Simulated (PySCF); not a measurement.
Gas-phase reaction: 2 C₄H₆ (butadiene) → 2 C₂H₂ (acetylene) + C₄H₈ (1-butene)

Method: PySCF energies (xtb for GFN2) plus ideal-gas RRHO corrections (1 bar). The comparison is the NASA 1993 polynomial table, which mixes measured and estimated data. S°(298 K) at PBE0/def2-TZVP differs from the NASA 1993 table for C₄H₈ (1-butene) (-15 J/mol/K); whether the harmonic model or the table's entry is off was not settled. † marks an energy on the PBE0/def2-TZVP geometry and frequencies; other levels use their own. 6-31G* has spherical d functions here. All species are closed-shell singlets. B3LYP is the form with VWN-RPA correlation. The harmonic model lacks anharmonicity and excited electronic states, which grow with temperature; levels with a mode under 35 cm⁻¹ are left out. Internal rotation in C₄H₆ (butadiene), C₄H₈ (1-butene) is treated as a harmonic vibration of one conformer, which makes the entropy rough.

```json
[
 {"level": "table", "ΔH°(298 K), kJ": "235.9", "minus table": "-", "ΔG°(1400 K), kJ": "26.6"},
 {"level": "B3LYP/6-31G*", "ΔH°(298 K), kJ": "280.7", "minus table": "44.8", "ΔG°(1400 K), kJ": "68.0"},
 {"level": "BLYP/def2-TZVP†", "ΔH°(298 K), kJ": "245.2", "minus table": "9.3", "ΔG°(1400 K), kJ": "39.5"},
 {"level": "GFN2-xTB", "ΔH°(298 K), kJ": "219.1", "minus table": "-16.8", "ΔG°(1400 K), kJ": "13.9"},
 {"level": "HF/def2-TZVP†", "ΔH°(298 K), kJ": "229.7", "minus table": "-6.2", "ΔG°(1400 K), kJ": "24.0"},
 {"level": "PBE/def2-TZVP†", "ΔH°(298 K), kJ": "274.2", "minus table": "38.3", "ΔG°(1400 K), kJ": "68.5"},
 {"level": "PBE0/def2-SVP†", "ΔH°(298 K), kJ": "295.6", "minus table": "59.7", "ΔG°(1400 K), kJ": "89.9"},
 {"level": "r2SCAN/def2-TZVP†", "ΔH°(298 K), kJ": "273.6", "minus table": "37.7", "ΔG°(1400 K), kJ": "67.9"},
 {"level": "LDA/def2-TZVP†", "ΔH°(298 K), kJ": "312.8", "minus table": "76.9", "ΔG°(1400 K), kJ": "107.1"},
 {"level": "ωB97M-V/def2-TZVP†", "ΔH°(298 K), kJ": "240.5", "minus table": "4.6", "ΔG°(1400 K), kJ": "34.8"}
]
```
